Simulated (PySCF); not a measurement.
**C2H4O (acetaldehyde): CCSD(T)/def2-SVPD**

Aim: the vertical electron affinity of C2H4O (acetaldehyde) at CCSD(T)/def2-SVPD, from 2 runs. Input form: a Python script.

The results are computed with PySCF 2.14.0.

3 further runs of the same task are left out: 3 set aside as unsound or not needed.

## Step 1: The structure to begin with

C2H4O has 7 atoms, charge 0, and is taken as a singlet. SMILES: `CC=O`. The shape is that of a GFN2-xTB optimisation.

Bond lengths: C1–C2 1.499 Å, C2–O3 1.198 Å, C1–H4 1.089 Å, C1–H5 1.089 Å, C1–H6 1.085 Å, C2–H7 1.108 Å. Angles: C1–C2–O3 124.8°, C1–C2–H7 114.6°, O3–C2–H7 120.6°, C2–C1–H4 108.9°, C2–C1–H5 109.3°, C2–C1–H6 111.9°, H4–C1–H5 107.0°, H4–C1–H6 109.7°, H5–C1–H6 110.0°.

## Step 2: The energy at CCSD(T)/def2-SVPD

The input, run.py:

```python
from pyscf import gto, cc

mol = gto.Mole()
mol.atom = '''
C   -0.508020   0.328100  -0.228290
C    0.673160  -0.419700   0.312500
O    1.208210  -1.341800  -0.233890
H   -1.346990  -0.359890  -0.325590
H   -0.276690   0.690390  -1.228750
H   -0.789060   1.158230   0.410870
H    1.039390  -0.055330   1.293150
'''
mol.spin = 0
mol.basis = 'def2-svpd'
mol.charge = 0
mol.max_memory = 1860
mol.verbose = 3
mol.build()

mf = mol.RHF()
mf.conv_tol = 1e-10
mf.kernel()
if not mf.converged:
    mf = mf.newton().run(mf.mo_coeff, mf.mo_occ)

mycc = cc.CCSD(mf, frozen=3)
mycc.kernel()
e_t = mycc.ccsd_t()
e_tot = mycc.e_tot + e_t
print('Final energy', e_tot)
```

Command:

```bash
OMP_NUM_THREADS=1 python run.py
```

Standard output:

```text
converged SCF energy = -152.808407444787
E(CCSD) = -153.3101798881867  E_corr = -0.5017724433994081
CCSD(T) correction = -0.0170411400531829
Final energy -153.3272210282399
```

Wall time 26 s (1 thread of Intel Xeon Platinum 8488C (Sapphire Rapids), shared host); peak memory 0.56 GiB.

## Step 3: The doublet anion at the same level

The input, calc.py:

```python
from pyscf import gto, scf, cc

system = gto.Mole()
system.atom = '''
C     -0.508020     0.328100    -0.228290
C      0.673160    -0.419700     0.312500
O      1.208210    -1.341800    -0.233890
H     -1.346990    -0.359890    -0.325590
H     -0.276690     0.690390    -1.228750
H     -0.789060     1.158230     0.410870
H      1.039390    -0.055330     1.293150
'''
system.charge = -1
system.spin = 1
system.max_memory = 1860
system.basis = 'def2-svpd'
system.verbose = 3
system.build()

mf = scf.UHF(system)
mf.conv_tol = 1e-10
mf.kernel()
if not mf.converged:
    mf = mf.newton().run(mf.mo_coeff, mf.mo_occ)

mycc = cc.CCSD(mf, frozen=3)
mycc.kernel()
e_t = mycc.ccsd_t()
etot = mycc.e_tot + e_t
print('Final energy', etot)
```

Command:

```bash
OMP_NUM_THREADS=1 python calc.py
```

Standard output:

```text
converged SCF energy = -152.729278521141  <S^2> = 0.76697477  2S+1 = 2.0169033
E(UCCSD) = -153.2458092310735  E_corr = -0.516530709932249
UCCSD(T) correction = -0.0174830237362557
Final energy -153.26329225480973
```

Wall time 4.5 min (1 thread of Intel Xeon Platinum 8488C (Sapphire Rapids), shared host); peak memory 3.1 GiB.

## Step 4: Outcome

Level: CCSD(T)/def2-SVPD, 3 core orbitals frozen.

```
                                                                 quantity          value
                                              singlet C2H4O: total energy  -153.32722 Eh
                      singlet C2H4O: dipole moment (Hartree–Fock density)         3.19 D
                       singlet C2H4O: HOMO energy (Hartree–Fock orbitals)      -11.65 eV
                       singlet C2H4O: LUMO energy (Hartree–Fock orbitals)        2.64 eV
                     singlet C2H4O: HOMO–LUMO gap (Hartree–Fock orbitals)       14.30 eV
               singlet C2H4O: correlation energy (3 core orbitals frozen)     -518.8 mEh
                                            singlet C2H4O: (T) correction     -17.04 mEh
                                             singlet C2H4O: T1 diagnostic          0.015
                                              doublet anion: total energy  -153.26329 Eh
doublet anion: HOMO energy (Hartree–Fock orbitals) (highest over α and β)        0.73 eV
 doublet anion: LUMO energy (Hartree–Fock orbitals) (lowest over α and β)        7.07 eV
               doublet anion: correlation energy (3 core orbitals frozen)     -534.0 mEh
                                            doublet anion: (T) correction     -17.48 mEh
                         doublet anion: ⟨S²⟩ of the reference determinant          0.767
                                             doublet anion: T1 diagnostic          0.020
                        vertical electron affinity (to the doublet anion)      -1.740 eV
```

**Reading.** The anion lies 1.74 eV (40 kcal/mol) above the neutral: the electron isn't bound at this level, and such a value depends on the basis. Mulliken charges (singlet C2H4O) of the mean-field density run from -0.62 on O3 to +0.29 on C2; in a basis this large or diffuse they mean little. The triples (singlet C2H4O) make up 3.3 % of the correlation energy. The triples (doublet anion) make up 3.3 % of the correlation energy. The HOMO (doublet anion) lies at positive energy, 0.73 eV: the electron is unbound at this level or held by a compact basis; values depend on the basis.
